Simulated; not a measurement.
A run for the program: R-RI-MP2/aug-cc-pV(T+d)Z on NH3 (SMILES N) with ghost functions, monomers drawn apart or pushed together. Files ending in .json are basis or fitting sets from the Basis Set Exchange.

Input:
```yaml
crystal:
  periodic: [false, false, false]
  atoms:
    - {symbol: N, position_ang: [-0.17450556, 0.03282820, 0.74719307]}
    - {symbol: H, position_ang: [-0.14679783, 0.95387266, 0.32494152]}
    - {symbol: H, position_ang: [0.65866395, -0.46350876, 0.45284551]}
    - {symbol: H, position_ang: [-0.97520889, -0.45671542, 0.36445364]}
basis:
  gaussian:
    orbitals: aug-cc-pV_T+d_Z.json
    fitting: {mean_field: def2-universal-JKFIT, correlation: aug-cc-pVTZ-RIFIT.json}
    ghost_atoms:
      - {symbol: C, position_ang: [0.63223101, -0.98413718, 5.57087660]}
      - {symbol: S, position_ang: [-0.49943042, 0.38540058, 5.16261346]}
      - {symbol: H, position_ang: [1.63576469, -0.79238569, 5.19495415]}
      - {symbol: H, position_ang: [0.67255657, -1.04747719, 6.65700972]}
      - {symbol: H, position_ang: [0.26363421, -1.93069263, 5.17937917]}
      - {symbol: H, position_ang: [-0.39570188, 0.27610211, 3.81835749]}
magnetization: {spin_polarized: false}
correlation: {method: mp2, electrons: outside_noble_gas}
scf: {lower_state_search: off}
```

The head of its log:

```
WARN dft: RAYON_NUM_THREADS=1 ignored (pool sized by the plan → 1); use --threads N
Functional definition: HF
these checks for a lower state are left out or cut short: stability, starts, cluster_reference, orbital_swaps, neighbouring_geometries, increment
integrals: 0.28 GiB planned
406 factors; integrals over basis functions are off by at most 1.3e0 eV
mean field: 0.49 GiB planned
mean field evaluation 1: about -1527.8276 eV, gradient 3.2e1 eV
mean field evaluation 2: about -1529.2381 eV, gradient 1.8e1 eV
mean field evaluation 4: about -1529.8310 eV, gradient 2.7e-1 eV
mean field evaluation 8: about -1529.8315 eV, gradient 5.2e-7 eV
mean field -1529.83150708 eV, -56.2202709281 hartree, gradient 5.2e-7 eV, S^2 0.000000; 0 other end points of the search recorded, 0 dependent functions left out
1 core orbitals not correlated
681 factors; their error is unknown
reference -1529.83150708 eV, -56.2202709281 hartree; 4, 4 occupied and 303, 303 virtual orbitals, 681 factors
```

Problem. Give the final energy of this run.

Solution. -56.4605 hartree.
